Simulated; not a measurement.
# C4H5NS (2-methylthiazole): MP2/def2-SVP

Aim: the energy change on altering one bond length of C4H5NS (2-methylthiazole) at MP2/def2-SVP, from 2 runs. 

The results are computed with an electronic-structure code.

65 further runs of the same task are left out: 65 set aside as unsound or not needed. Runs told in other sessions of the task aren't counted.

### Step 1. The structure to begin with

C4H5NS has 11 atoms, charge 0, and is taken as a singlet. SMILES: `Cc1nccs1`. The coordinates come from a PBE0-D4/def2-TZVP relaxation.

Bond lengths: C1–C2 1.487 Å, C2–N3 1.298 Å, N3–C4 1.364 Å, C4–C5 1.358 Å, C2–S6 1.730 Å, C5–S6 1.707 Å, C1–H7 1.089 Å, C1–H8 1.092 Å, C1–H9 1.093 Å, C4–H10 1.082 Å, C5–H11 1.079 Å. Some angles: C1–C2–N3 124.2°, C1–C2–S6 122.1°, N3–C2–S6 113.7°, C2–N3–C4 111.3°, N3–C4–C5 115.9°, C4–C5–S6 109.3°, C2–S6–C5 89.9°, C2–C1–H7 108.5°, C2–C1–H8 111.5°, C2–C1–H9 111.4°.

### Step 2. A single-point energy at MP2/def2-SVP

Contents of job.yaml:

```yaml
crystal:
  periodic: [false, false, false]
  atoms:
    - symbol: C
      position_ang: [-0.662820, -0.761290, 1.669770]
    - symbol: C
      position_ang: [-0.182070, -0.172140, 0.391880]
    - symbol: "N"
      position_ang: [1.032700, -0.281240, -0.051200]
    - symbol: C
      position_ang: [1.184750, 0.360790, -1.245280]
    - symbol: C
      position_ang: [0.075600, 0.974170, -1.733310]
    - symbol: S
      position_ang: [-1.221940, 0.738440, -0.648830]
    - symbol: H
      position_ang: [0.162760, -1.299910, 2.133190]
    - symbol: H
      position_ang: [-1.489240, -1.456320, 1.504480]
    - symbol: H
      position_ang: [-1.010630, 0.011020, 2.359900]
    - symbol: H
      position_ang: [2.150510, 0.351810, -1.733010]
    - symbol: H
      position_ang: [-0.039610, 1.534670, -2.647590]
basis:
  gaussian:
    orbitals: def2-SVP
correlation:
  method: mp2
  frozen_orbitals: {C: 1, H: 0, "N": 1, S: 5}
accuracy: high
```

Launch:

```sh
$ dft run job.yaml --threads 1 --pin off --max-ram 3480MiB --events-out events.jsonl --progress --plain --runs-dir runs
```

Output:

```text
Warning: RAYON_NUM_THREADS=1 ignored (pool sized by the plan → 1); use --threads N
Functional definition: HF
  name "HF"
  exchange = exact_x
  correlation = 0
2739 factors; integrals over basis functions are off by at most 8.0e-9 eV
mean field evaluation 1: about -16488.4057 eV, gradient 3.4e1 eV
mean field evaluation 2: about -16488.4185 eV, gradient 3.4e1 eV
mean field evaluation 4: about -16491.7573 eV, gradient 5.3e0 eV
mean field evaluation 8: about -16491.8644 eV, gradient 1.7e-1 eV
mean field -16491.86466295 eV, -606.0648477761 hartree, gradient 2.9e-8 eV, S^2 0.000000; 0 other end points of the search recorded, 0 dependent functions left out; unrestricted orbitals would lower it
mean field evaluation 16: about -16491.8080 eV, gradient 2.0e0 eV
10 core orbitals not correlated: weight in the atoms' cores, before any rotation towards them, 1.000 or more for the frozen orbitals, at most 0.000 for the correlated occupied ones
reference -16491.86466295 eV, -606.0648477761 hartree; 16, 16 occupied and 87, 87 virtual orbitals, 2739 factors
second order -22.50502793 eV of doubles, -0.00000000 eV of singles
Total energy: -16514.36969088 eV, -606.8918922980 hartree
```

Run time: 9.9 s. Hardware: 1 thread of Arm Neoverse V1, shared host; peak memory 0.41 GiB.

### Step 3. The distorted shape

Contents of input.yaml:

```yaml
crystal:
  periodic: [false, false, false]
  atoms:
    - {symbol: C, position_ang: [-1.239708, -1.468255, 3.203205]}
    - {symbol: C, position_ang: [-0.182070, -0.172140, 0.391880]}
    - {symbol: N, position_ang: [1.032700, -0.281240, -0.051200]}
    - {symbol: C, position_ang: [1.184750, 0.360790, -1.245280]}
    - {symbol: C, position_ang: [0.075600, 0.974170, -1.733310]}
    - {symbol: S, position_ang: [-1.221940, 0.738440, -0.648830]}
    - {symbol: H, position_ang: [-0.414128, -2.006875, 3.666625]}
    - {symbol: H, position_ang: [-2.066128, -2.163285, 3.037915]}
    - {symbol: H, position_ang: [-1.587518, -0.695945, 3.893335]}
    - {symbol: H, position_ang: [2.150510, 0.351810, -1.733010]}
    - {symbol: H, position_ang: [-0.039610, 1.534670, -2.647590]}
basis:
  gaussian: {orbitals: def2-SVP}
correlation: {method: mp2, frozen_orbitals: {C: 1, H: 0, "N": 1, S: 5}}
accuracy: high
```

Launch:

```sh
$ dft run input.yaml --threads 1 --pin off --max-ram 3480MiB --events-out events.jsonl --progress --plain --runs-dir runs
```

Output (excerpt; [...] marks lines left out):

```text
Warning: RAYON_NUM_THREADS=1 ignored (pool sized by the plan → 1); use --threads N
[... 2 set-up lines as earlier in the session ...]
[...]
2660 factors; integrals over basis functions are off by at most 9.2e-9 eV
[...]
mean field -16484.78648276 eV, -605.8047294517 hartree, gradient 1.2e-8 eV, S^2 0.000000; 1 other end points of the search recorded, 0 dependent functions left out; unrestricted orbitals would lower it
unrestricted determinant -16487.95024783 eV, -605.9209956738 hartree, S^2 1.3352
10 core orbitals not correlated: weight in the atoms' cores, before any rotation towards them, 1.000 or more for the frozen orbitals, at most 0.000 for the correlated occupied ones
reference -16484.78648276 eV, -605.8047294517 hartree; 16, 16 occupied and 87, 87 virtual orbitals, 2660 factors
second order -23.79195212 eV of doubles, -0.00000000 eV of singles
Total energy: -16508.57843488 eV, -606.6790675656 hartree
```

Run time: 14 s. Hardware: 1 thread of Arm Neoverse V1, shared host; peak memory 0.44 GiB.

### Step 4. Outcome

Level: MP2/def2-SVP, 10 core orbitals frozen.

| quantity | value |
| --- | --- |
| first shape: total energy | -606.89189 Eh |
| first shape: correlation energy (10 core orbitals frozen) | -827.0 mEh |
| distorted shape: total energy | -606.67907 Eh |
| distorted shape: correlation energy (10 core orbitals frozen) | -874.3 mEh |
| energy change with the C1–C2 bond stretched from 1.487 to 3.271 Å | 5.791 eV |

**Reading.** One bond (distorted shape) is far stretched, which a spin-restricted single reference describes badly; perturbation theory on it can break down and give far too much correlation. With the C1–C2 bond stretched from 1.487 to 3.271 Å the energy rises by 5.79 eV (134 kcal/mol). The first shape isn't relaxed at this level, so the change isn't measured from a minimum. A restricted reference can't describe the breaking bond well at this length. The restricted solution (first shape) is unstable to spin breaking: an unrestricted one lies lower. The restricted solution (distorted shape) is unstable to spin breaking: an unrestricted one lies lower.
